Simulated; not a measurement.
## Molecular dynamics of CH3NO + CO

Input file:

```yaml
crystal:
  periodic: [false, false, false]
  atoms:
    - { symbol: C, position_ang: [-0.119087, -0.333637, -2.305025] }
    - { symbol: O, position_ang: [0.444952, 0.200254, -3.142012] }
    - { symbol: "N", position_ang: [-0.521939, -0.497129, 0.87517] }
    - { symbol: C, position_ang: [0.387832, 0.511176, 0.935723] }
    - { symbol: O, position_ang: [0.934617, 1.028151, -0.030959] }
    - { symbol: H, position_ang: [-0.780609, -0.861376, -0.046835] }
    - { symbol: H, position_ang: [-0.943922, -0.884644, 1.717491] }
    - { symbol: H, position_ang: [0.598157, 0.837304, 1.996447] }
basis:
  gaussian: { orbitals: def2-SVP }
hamiltonian:
  xc: pbe
  dispersion: d4
md:
  timestep: 0.25
  n_steps: 150
  ensemble: nvt_nose_hoover
  temperature: 300.0
  initial_velocities: maxwell_boltzmann
  seed: 11444
  nose_hoover: { tau: 300.0, chain_length: 5 }
  temperature_schedule:
    - { n_steps: 37, end_temperature: 300.0 }
    - { n_steps: 113, end_temperature: 75.0 }
scf:
  lower_state_search: "off"
```

Command:

```bash
$ dft run input.yaml --threads 1 --pin off --max-ram 2048MiB --backend cpu --events-out ev --progress --plain --runs-dir out
```

It starts from a relaxed structure.

Output, in part (one step line in 3, the closing report, with atoms numbered from 0):

```
md step     0: t =     0.00 fs  T =   300.0 K (target 300.0 K)  F+E_penalty+E_count = -7692.32853295 eV  E_kin = 0.232668 eV  conserved = -7692.09586495 eV  (18 SCF iters)
md step     3: t =     0.75 fs  T =   277.3 K (target 300.0 K)  F+E_penalty+E_count = -7692.31079422 eV  E_kin = 0.215052 eV  conserved = -7692.09574233 eV  (24 SCF iters)
md step     6: t =     1.50 fs  T =   226.6 K (target 300.0 K)  F+E_penalty+E_count = -7692.27127232 eV  E_kin = 0.175717 eV  conserved = -7692.09555596 eV  (24 SCF iters)
md step     9: t =     2.25 fs  T =   179.9 K (target 300.0 K)  F+E_penalty+E_count = -7692.23492706 eV  E_kin = 0.139504 eV  conserved = -7692.09542391 eV  (24 SCF iters)
md step    12: t =     3.00 fs  T =   160.8 K (target 300.0 K)  F+E_penalty+E_count = -7692.22012490 eV  E_kin = 0.124729 eV  conserved = -7692.09539777 eV  (24 SCF iters)
md step    15: t =     3.75 fs  T =   174.1 K (target 300.0 K)  F+E_penalty+E_count = -7692.23051649 eV  E_kin = 0.135035 eV  conserved = -7692.09548522 eV  (24 SCF iters)
md step    18: t =     4.50 fs  T =   204.1 K (target 300.0 K)  F+E_penalty+E_count = -7692.25393084 eV  E_kin = 0.158289 eV  conserved = -7692.09564889 eV  (23 SCF iters)
md step    21: t =     5.25 fs  T =   222.7 K (target 300.0 K)  F+E_penalty+E_count = -7692.26851712 eV  E_kin = 0.172748 eV  conserved = -7692.09578035 eV  (24 SCF iters)
md step    24: t =     6.00 fs  T =   209.6 K (target 300.0 K)  F+E_penalty+E_count = -7692.25828958 eV  E_kin = 0.162574 eV  conserved = -7692.09573136 eV  (24 SCF iters)
md step    27: t =     6.75 fs  T =   175.5 K (target 300.0 K)  F+E_penalty+E_count = -7692.23160924 eV  E_kin = 0.136128 eV  conserved = -7692.09550136 eV  (24 SCF iters)
md step    30: t =     7.50 fs  T =   158.8 K (target 300.0 K)  F+E_penalty+E_count = -7692.21851642 eV  E_kin = 0.123173 eV  conserved = -7692.09536816 eV  (24 SCF iters)
md step    33: t =     8.25 fs  T =   180.6 K (target 300.0 K)  F+E_penalty+E_count = -7692.23556700 eV  E_kin = 0.140072 eV  conserved = -7692.09552575 eV  (24 SCF iters)
md step    36: t =     9.00 fs  T =   215.7 K (target 300.0 K)  F+E_penalty+E_count = -7692.26298556 eV  E_kin = 0.167271 eV  conserved = -7692.09575167 eV  (23 SCF iters)
md step    39: t =     9.75 fs  T =   225.9 K (target 297.0 K)  F+E_penalty+E_count = -7692.27094124 eV  E_kin = 0.175198 eV  conserved = -7692.09578912 eV  (23 SCF iters)
md step    42: t =    10.50 fs  T =   202.2 K (target 291.0 K)  F+E_penalty+E_count = -7692.25244596 eV  E_kin = 0.156840 eV  conserved = -7692.09566125 eV  (24 SCF iters)
md step    45: t =    11.25 fs  T =   164.7 K (target 285.1 K)  F+E_penalty+E_count = -7692.22315152 eV  E_kin = 0.127706 eV  conserved = -7692.09550925 eV  (24 SCF iters)
md step    48: t =    12.00 fs  T =   139.5 K (target 279.1 K)  F+E_penalty+E_count = -7692.20353283 eV  E_kin = 0.108180 eV  conserved = -7692.09542388 eV  (24 SCF iters)
md step    51: t =    12.75 fs  T =   142.0 K (target 273.1 K)  F+E_penalty+E_count = -7692.20550991 eV  E_kin = 0.110151 eV  conserved = -7692.09543749 eV  (23 SCF iters)
md step    54: t =    13.50 fs  T =   169.8 K (target 267.1 K)  F+E_penalty+E_count = -7692.22712641 eV  E_kin = 0.131663 eV  conserved = -7692.09555038 eV  (23 SCF iters)
md step    57: t =    14.25 fs  T =   202.6 K (target 261.2 K)  F+E_penalty+E_count = -7692.25278653 eV  E_kin = 0.157167 eV  conserved = -7692.09571844 eV  (23 SCF iters)
md step    60: t =    15.00 fs  T =   212.5 K (target 255.2 K)  F+E_penalty+E_count = -7692.26050406 eV  E_kin = 0.164795 eV  conserved = -7692.09582069 eV  (23 SCF iters)
md step    63: t =    15.75 fs  T =   184.8 K (target 249.2 K)  F+E_penalty+E_count = -7692.23887480 eV  E_kin = 0.143285 eV  conserved = -7692.09571499 eV  (23 SCF iters)
md step    66: t =    16.50 fs  T =   140.1 K (target 243.3 K)  F+E_penalty+E_count = -7692.20398241 eV  E_kin = 0.108658 eV  conserved = -7692.09546025 eV  (23 SCF iters)
md step    69: t =    17.25 fs  T =   121.1 K (target 237.3 K)  F+E_penalty+E_count = -7692.18912013 eV  E_kin = 0.093895 eV  conserved = -7692.09537042 eV  (24 SCF iters)
md step    72: t =    18.00 fs  T =   142.4 K (target 231.3 K)  F+E_penalty+E_count = -7692.20583428 eV  E_kin = 0.110432 eV  conserved = -7692.09555726 eV  (24 SCF iters)
md step    75: t =    18.75 fs  T =   174.1 K (target 225.3 K)  F+E_penalty+E_count = -7692.23060720 eV  E_kin = 0.135031 eV  conserved = -7692.09574453 eV  (24 SCF iters)
md step    78: t =    19.50 fs  T =   183.3 K (target 219.4 K)  F+E_penalty+E_count = -7692.23773437 eV  E_kin = 0.142178 eV  conserved = -7692.09573964 eV  (24 SCF iters)
md step    81: t =    20.25 fs  T =   167.4 K (target 213.4 K)  F+E_penalty+E_count = -7692.22527364 eV  E_kin = 0.129855 eV  conserved = -7692.09561679 eV  (24 SCF iters)
md step    84: t =    21.00 fs  T =   145.6 K (target 207.4 K)  F+E_penalty+E_count = -7692.20821302 eV  E_kin = 0.112920 eV  conserved = -7692.09550376 eV  (24 SCF iters)
md step    87: t =    21.75 fs  T =   137.3 K (target 201.4 K)  F+E_penalty+E_count = -7692.20170814 eV  E_kin = 0.106469 eV  conserved = -7692.09546245 eV  (24 SCF iters)
md step    90: t =    22.50 fs  T =   149.8 K (target 195.5 K)  F+E_penalty+E_count = -7692.21148452 eV  E_kin = 0.116214 eV  conserved = -7692.09550700 eV  (24 SCF iters)
md step    93: t =    23.25 fs  T =   175.2 K (target 189.5 K)  F+E_penalty+E_count = -7692.23124778 eV  E_kin = 0.135875 eV  conserved = -7692.09562515 eV  (23 SCF iters)
md step    96: t =    24.00 fs  T =   192.7 K (target 183.5 K)  F+E_penalty+E_count = -7692.24494171 eV  E_kin = 0.149454 eV  conserved = -7692.09575692 eV  (24 SCF iters)
md step    99: t =    24.75 fs  T =   181.1 K (target 177.5 K)  F+E_penalty+E_count = -7692.23595442 eV  E_kin = 0.140461 eV  conserved = -7692.09578068 eV  (24 SCF iters)
md step   102: t =    25.50 fs  T =   139.3 K (target 171.6 K)  F+E_penalty+E_count = -7692.20337337 eV  E_kin = 0.108065 eV  conserved = -7692.09561149 eV  (24 SCF iters)
md step   105: t =    26.25 fs  T =    97.7 K (target 165.6 K)  F+E_penalty+E_count = -7692.17088786 eV  E_kin = 0.075809 eV  conserved = -7692.09539319 eV  (24 SCF iters)
md step   108: t =    27.00 fs  T =    92.5 K (target 159.6 K)  F+E_penalty+E_count = -7692.16677637 eV  E_kin = 0.071705 eV  conserved = -7692.09539487 eV  (23 SCF iters)
md step   111: t =    27.75 fs  T =   123.7 K (target 153.7 K)  F+E_penalty+E_count = -7692.19120310 eV  E_kin = 0.095947 eV  conserved = -7692.09559082 eV  (24 SCF iters)
md step   114: t =    28.50 fs  T =   159.3 K (target 147.7 K)  F+E_penalty+E_count = -7692.21894579 eV  E_kin = 0.123571 eV  conserved = -7692.09572413 eV  (24 SCF iters)
md step   117: t =    29.25 fs  T =   174.5 K (target 141.7 K)  F+E_penalty+E_count = -7692.23066887 eV  E_kin = 0.135327 eV  conserved = -7692.09570945 eV  (24 SCF iters)
md step   120: t =    30.00 fs  T =   168.8 K (target 135.7 K)  F+E_penalty+E_count = -7692.22614362 eV  E_kin = 0.130900 eV  conserved = -7692.09562816 eV  (24 SCF iters)
md step   123: t =    30.75 fs  T =   155.3 K (target 129.8 K)  F+E_penalty+E_count = -7692.21556918 eV  E_kin = 0.120421 eV  conserved = -7692.09554955 eV  (24 SCF iters)
md step   126: t =    31.50 fs  T =   147.9 K (target 123.8 K)  F+E_penalty+E_count = -7692.20976036 eV  E_kin = 0.114670 eV  conserved = -7692.09550604 eV  (24 SCF iters)
md step   129: t =    32.25 fs  T =   154.2 K (target 117.8 K)  F+E_penalty+E_count = -7692.21470484 eV  E_kin = 0.119611 eV  conserved = -7692.09552457 eV  (24 SCF iters)
md step   132: t =    33.00 fs  T =   171.0 K (target 111.8 K)  F+E_penalty+E_count = -7692.22778552 eV  E_kin = 0.132619 eV  conserved = -7692.09561204 eV  (24 SCF iters)
md step   135: t =    33.75 fs  T =   183.4 K (target 105.9 K)  F+E_penalty+E_count = -7692.23748528 eV  E_kin = 0.142231 eV  conserved = -7692.09571526 eV  (24 SCF iters)
md step   138: t =    34.50 fs  T =   175.4 K (target 99.9 K)  F+E_penalty+E_count = -7692.23131585 eV  E_kin = 0.136070 eV  conserved = -7692.09572144 eV  (24 SCF iters)
md step   141: t =    35.25 fs  T =   148.5 K (target 93.9 K)  F+E_penalty+E_count = -7692.21025601 eV  E_kin = 0.115162 eV  conserved = -7692.09558227 eV  (24 SCF iters)
md step   144: t =    36.00 fs  T =   126.6 K (target 87.9 K)  F+E_penalty+E_count = -7692.19312852 eV  E_kin = 0.098174 eV  conserved = -7692.09545206 eV  (24 SCF iters)
md step   147: t =    36.75 fs  T =   130.9 K (target 82.0 K)  F+E_penalty+E_count = -7692.19655636 eV  E_kin = 0.101558 eV  conserved = -7692.09550345 eV  (24 SCF iters)
md step   150: t =    37.50 fs  T =   153.6 K (target 76.0 K)  F+E_penalty+E_count = -7692.21425026 eV  E_kin = 0.119119 eV  conserved = -7692.09564482 eV  (24 SCF iters)
Total energy: -7692.21427509 eV, -282.6836606394 hartree
Atom 0 at    -0.011165    -0.319457    -2.203848 Å, force    -0.533631    -0.577587     0.620711 eV/Å
Atom 1 at     0.450525     0.228408    -3.084498 Å, force     0.450906     0.507214    -0.758502 eV/Å
Atom 2 at    -0.572161    -0.456836     0.909177 Å, force     0.619315     0.475546    -0.082722 eV/Å
Atom 3 at     0.470167     0.421519     0.865999 Å, force    -0.488252     0.028553    -0.237857 eV/Å
Atom 4 at     0.824134     1.027969    -0.139342 Å, force     0.189037    -0.057476     0.078982 eV/Å
Atom 5 at    -1.044597    -0.689721     0.062201 Å, force    -0.377566    -0.056099    -1.232141 eV/Å
Atom 6 at    -0.961023    -0.890892     1.716931 Å, force     0.034892    -0.306166     1.229435 eV/Å
Atom 7 at     0.975218     0.567356     1.848027 Å, force     0.105298    -0.013985     0.382094 eV/Å
Dipole moment:    -0.385991    -0.409410     0.516393 e Å
```

The run went to its last step. The conserved energy stayed within 0.063 meV per atom of its start (net change 0.027 meV per atom), so the integration is sound. The schedule's set-point averaged 150 K over the second half and the system 154 K. A run of 0.037 ps of so small a system gives no equilibrium averages.

The same pairs are bonded in the first frame and the last. Pairs count as bonded within 1.25 times the sum of covalent radii (0.12 Å more for H–H).

Last frame:

```xyz
8
Properties=species:S:1:pos:R:3
C -0.011 -0.320 -2.204
O 0.451 0.228 -3.084
N -0.572 -0.457 0.909
C 0.470 0.421 0.866
O 0.824 1.028 -0.139
H -1.045 -0.690 0.062
H -0.961 -0.891 1.717
H 0.975 0.567 1.848
```

The run took 3.6 min on 1 thread of Arm Neoverse V1, with other jobs on the host, peak memory 0.1 GiB.
